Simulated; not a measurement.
# Molecular dynamics of BF$_{2}$H$_{2}$

input.yaml

```yaml
crystal:
  periodic: [false, false, false]
  atoms:
    - { symbol: B, position_ang: [1.0e-06, -0.17396, -0.030088] }
    - { symbol: H, position_ang: [0.0, -0.183047, 1.494249] }
    - { symbol: F, position_ang: [1.13375, 0.092443, -0.630048] }
    - { symbol: F, position_ang: [-1.133749, 0.092443, -0.630048] }
    - { symbol: H, position_ang: [0.0, 0.172123, 2.315935] }
magnetization:
  spin_polarized: true
  initial_magnetization: 1
basis:
  gaussian: { orbitals: def2-SVP }
hamiltonian:
  xc: pbe0
  dispersion: d4
md:
  timestep: 0.5
  n_steps: 200
  ensemble: nve
  temperature: 300.0
  initial_velocities: maxwell_boltzmann
  seed: 11587
```

Command:

```bash
$ dft run input.yaml --threads 1 --pin off --max-ram 2048MiB --backend cpu --events-out ev --progress --plain --runs-dir out
```

It starts at the highest image of a converged band. Of that band: Beside the main top the profile has a ripple of under 15 meV (maxima at images 4, 7), which may be a very shallow well or noise. A vibrational analysis at the climbing image gives one clearly imaginary mode, 656i cm⁻¹: a first-order saddle point.

Output, in part (step lines, the closing report, with atoms numbered from 0):

```
md step     0: t =     0.00 fs  T =   300.0 K  F+E_penalty+E_count = -6131.53496342 eV  E_kin = 0.116334 eV  conserved = -6131.41862942 eV  (29 SCF iters)
md step     1: t =     0.50 fs  T =   296.5 K  F+E_penalty+E_count = -6131.53356979 eV  E_kin = 0.114959 eV  conserved = -6131.41861094 eV  (27 SCF iters)
md step     2: t =     1.00 fs  T =   286.2 K  F+E_penalty+E_count = -6131.52954980 eV  E_kin = 0.110965 eV  conserved = -6131.41858479 eV  (26 SCF iters)
md step     3: t =     1.50 fs  T =   270.1 K  F+E_penalty+E_count = -6131.52330295 eV  E_kin = 0.104753 eV  conserved = -6131.41855010 eV  (26 SCF iters)
md step     4: t =     2.00 fs  T =   249.8 K  F+E_penalty+E_count = -6131.51536137 eV  E_kin = 0.096852 eV  conserved = -6131.41850964 eV  (26 SCF iters)
md step     5: t =     2.50 fs  T =   226.6 K  F+E_penalty+E_count = -6131.50634262 eV  E_kin = 0.087874 eV  conserved = -6131.41846873 eV  (26 SCF iters)
md step     6: t =     3.00 fs  T =   202.3 K  F+E_penalty+E_count = -6131.49687614 eV  E_kin = 0.078445 eV  conserved = -6131.41843101 eV  (26 SCF iters)
md step     7: t =     3.50 fs  T =   178.3 K  F+E_penalty+E_count = -6131.48754860 eV  E_kin = 0.069150 eV  conserved = -6131.41839817 eV  (25 SCF iters)
[... lines left out ...]
Total energy: -6131.95835647 eV, -225.3453132095 hartree
Atom 0 at     0.117484    -0.260041    -0.150002 Å, force    -0.075970     0.703982    -1.369761 eV/Å
Atom 1 at     0.337399    -0.932872     0.765681 Å, force    -0.261357    -0.692682     1.139157 eV/Å
Atom 2 at     1.173068     0.119376    -0.843286 Å, force    -0.336913     0.192991    -0.115996 eV/Å
Atom 3 at    -1.085340     0.109443    -0.569972 Å, force     0.674217    -0.204270     0.346642 eV/Å
Atom 4 at    -3.250753     1.017072     7.217212 Å, force     0.000022    -0.000021    -0.000042 eV/Å
Dipole moment:     0.012322    -0.093431     0.152525 e Å
```

The steps, from the saved trajectory:

```tsv
time (fs)	T (K)	potential energy less start (eV)	conserved less start (meV/atom)
0.0	300	0.000	0.00
3.0	202	0.038	0.04
6.0	102	0.077	0.06
9.0	148	0.059	0.04
12.0	226	0.029	0.03
15.0	255	0.018	0.04
18.0	265	0.014	0.04
21.0	342	-0.016	0.08
24.0	617	-0.123	-0.01
27.0	923	-0.241	0.02
30.0	1144	-0.328	-0.08
33.0	931	-0.244	0.07
36.0	967	-0.259	-0.06
39.0	940	-0.248	0.13
42.0	1362	-0.412	-0.11
45.0	1357	-0.410	0.04
48.0	1409	-0.431	-0.11
51.0	1002	-0.272	0.14
54.0	1094	-0.308	-0.07
57.0	1125	-0.319	0.06
60.0	1367	-0.414	-0.06
63.0	1304	-0.389	0.04
66.0	1240	-0.365	-0.06
69.0	1035	-0.285	0.08
72.0	1155	-0.332	-0.01
75.0	1187	-0.344	0.02
78.0	1280	-0.380	-0.07
81.0	1208	-0.352	0.04
84.0	1271	-0.377	0.00
87.0	1258	-0.372	-0.04
90.0	1125	-0.320	-0.01
93.0	1040	-0.287	0.03
96.0	1103	-0.311	0.06
99.0	1411	-0.431	-0.09
```

The run went to its last step. The conserved energy stayed within 0.16 meV per atom of its start (net change 0 meV per atom), so the integration is sound. The kinetic energy rose, since the run started high on the potential surface and went downhill. It ends in pieces (BF2H + H), so much of that is their flight and rotation, not heat. A run of 0.1 ps of so small a system gives no equilibrium averages.

Between its relaxed ends the band would form H2–H5 and break B1–H2. These pairs go: H2–H5 0.90 → 7.64 Å, B1–H2 1.52 → 1.16 Å. In the last frame they stand as before the step (other bonds may differ from the relaxed reactants and products). It ends as BF2H + H. Pairs count as bonded within 1.25 times the sum of covalent radii (0.12 Å more for H–H).

Last frame:

```xyz
5
Properties=species:S:1:pos:R:3
B 0.117 -0.260 -0.150
H 0.337 -0.933 0.766
F 1.173 0.119 -0.843
F -1.085 0.109 -0.570
H -3.251 1.017 7.217
```

Time of the run: 8.3 min on 1 thread of Arm Neoverse N1, with other jobs on the host, peak memory 0.11 GiB.
